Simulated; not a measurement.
C4H9O− (`CC(C)(C)[O-]`): the same geometry under several functionals.

```yaml
crystal:
  periodic: [false, false, false]
  atoms:
    - {symbol: C, position_ang: [-1.282293, 0.650505, 0.160646]}
    - {symbol: C, position_ang: [0.202421, 0.376958, -0.214594]}
    - {symbol: C, position_ang: [0.938456, -0.006860, 1.101086]}
    - {symbol: C, position_ang: [0.214307, -0.884843, -1.124410]}
    - {symbol: O, position_ang: [0.766203, 1.426781, -0.812236]}
    - {symbol: H, position_ang: [-1.320517, 1.521689, 0.822935]}
    - {symbol: H, position_ang: [-1.833357, 0.899345, -0.752298]}
    - {symbol: H, position_ang: [-1.782117, -0.195224, 0.657487]}
    - {symbol: H, position_ang: [0.924950, 0.856956, 1.773912]}
    - {symbol: H, position_ang: [1.983864, -0.230691, 0.864269]}
    - {symbol: H, position_ang: [0.500197, -0.870860, 1.623917]}
    - {symbol: H, position_ang: [-0.243776, -1.773646, -0.663858]}
    - {symbol: H, position_ang: [1.251936, -1.117695, -1.385481]}
    - {symbol: H, position_ang: [-0.320264, -0.652406, -2.051376]}
basis:
  gaussian: {orbitals: def2-TZVPPD}
total_charge: -1
hamiltonian: {xc: {name: revPBE}, dispersion: d4}
output: {orbitals: {seedname: orbitals}}
```

```sh
$ dft run in.yaml --threads 4 --pin off --events-out ev --progress --plain --max-ram 10444MiB
```

It prints (some lines left out):

```
Functional definition: revPBE
1411 factors; their error is unknown
mean field evaluation 1: about -6330.7567 eV, gradient 7.1e1 eV
mean field evaluation 2: about -6179.9822 eV, gradient 2.0e2 eV
mean field evaluation 4: about -6341.7339 eV, gradient 1.7e1 eV
mean field evaluation 8: about -6342.6269 eV, gradient 1.0e-1 eV
mean field evaluation 16: about -6342.5741 eV, gradient 8.0e-4 eV
mean field -6342.57405788 eV, -233.0852974759 hartree, gradient 3.2e-5 eV, S^2 0.000000; 0 other end points of the search recorded, 0 dependent functions left out
reference -6342.57412859 eV, -233.0853000747 hartree; 21, 21 occupied and 320, 320 virtual orbitals, 1411 factors
Total energy: -6343.64735404 eV, -233.1247403822 hartree
```

Run time 4.1 s (4 threads of an Arm Neoverse V1 on a shared host); peak host memory 0.49 GiB.

The same input with `hamiltonian: {xc: pbe0, dispersion: d4}` (abridged; 4.8 s):

```
Functional definition: PBE0
mean field evaluation 16: about -6336.9575 eV, gradient 2.4e-4 eV
mean field -6336.95749425 eV, -232.8788925695 hartree, gradient 4.8e-5 eV, S^2 0.000000
Total energy: -6337.21159280 eV, -232.8882305189 hartree
```

With the line `hamiltonian: {xc: {name: PBE-QIDH}}` (abridged; 12 s):

```
Functional definition: PBE-QIDH
mean field evaluation 16: about -6326.1827 eV, gradient 5.6e-5 eV
mean field -6326.18273824 eV, -232.4829275898 hartree, gradient 1.9e-6 eV, S^2 0.000000
5 core orbitals not correlated: weight in the atoms' cores, before any rotation towards them, 1.000 or more for the frozen orbitals, at most 0.000 for the correlated occupied ones
second order -29.96596429 eV of doubles, -0.00000000 eV of singles
Total energy: -6336.17141187 eV, -232.8500045750 hartree
```

Changing it to `hamiltonian: {xc: pbe, dispersion: d4}` and forces (abridged; 4.5 s):

```
Functional definition: PBE
mean field evaluation 16: about -6336.3766 eV, gradient 5.0e-4 eV
mean field -6336.37662643 eV, -232.8575460709 hartree, gradient 1.6e-5 eV, S^2 0.000000
Total energy: -6336.68119496 eV, -232.8687387581 hartree
Atom 0 force    -0.112489     0.002717     0.035362 eV/Å
Atom 1 force    -0.050555    -0.094658     0.054090 eV/Å
Atom 2 force     0.042631    -0.043178     0.101028 eV/Å
Atom 3 force    -0.007986    -0.104330    -0.054196 eV/Å
Atom 4 force     0.246295     0.458333    -0.261115 eV/Å
Atom 5 force    -0.008664     0.168981     0.128087 eV/Å
Atom 6 force    -0.107703     0.049004    -0.176148 eV/Å
Atom 7 force    -0.127115    -0.170487     0.108601 eV/Å
Atom 8 force    -0.001654     0.166901     0.131111 eV/Å
Atom 9 force     0.202939    -0.042844    -0.044661 eV/Å
Atom 10 force    -0.078875    -0.184919     0.128812 eV/Å
Atom 11 force    -0.094519    -0.203761     0.081099 eV/Å
Atom 12 force     0.200647    -0.045725    -0.051750 eV/Å
Atom 13 force    -0.102952     0.043967    -0.180322 eV/Å
Dipole moment:    -0.359755    -0.669894     0.381364 e Å
```

With the line `hamiltonian: {xc: lda}` (abridged; 2.3 s):

```
Functional definition: SPW92
mean field evaluation 16: about -6289.2544 eV, gradient 2.8e-4 eV
mean field -6289.25441837 eV, -231.1258368655 hartree, gradient 2.6e-5 eV, S^2 0.000000
Total energy: -6289.25447319 eV, -231.1258388798 hartree
```

With the line `hamiltonian: {xc: {name: wB97M-V}}` and forces (abridged; 19 s):

```
Functional definition: wB97M-V
mean field evaluation 16: about -6341.4055 eV, gradient 1.0e-4 eV
mean field -6341.40554244 eV, -233.0423553257 hartree, gradient 3.4e-5 eV, S^2 0.000000
Total energy: -6341.40561546 eV, -233.0423580091 hartree
Atom 0 force    -0.142565     0.037071     0.031589 eV/Å
Atom 1 force    -0.146740    -0.274506     0.156391 eV/Å
Atom 2 force     0.078503    -0.028258     0.125086 eV/Å
Atom 3 force     0.006427    -0.115452    -0.096159 eV/Å
Atom 4 force     0.154270     0.287141    -0.163625 eV/Å
Atom 5 force     0.009522    -0.053218    -0.044837 eV/Å
Atom 6 force     0.041924    -0.013670     0.054695 eV/Å
Atom 7 force     0.050485     0.048088    -0.035578 eV/Å
Atom 8 force    -0.000602    -0.050300    -0.049197 eV/Å
Atom 9 force    -0.067300     0.018638     0.008264 eV/Å
Atom 10 force     0.017251     0.058105    -0.049026 eV/Å
Atom 11 force     0.027611     0.071024    -0.016406 eV/Å
Atom 12 force    -0.064051     0.022385     0.018325 eV/Å
Atom 13 force     0.035265    -0.007047     0.060478 eV/Å
Dipole moment:    -0.408432    -0.760523     0.432963 e Å
```
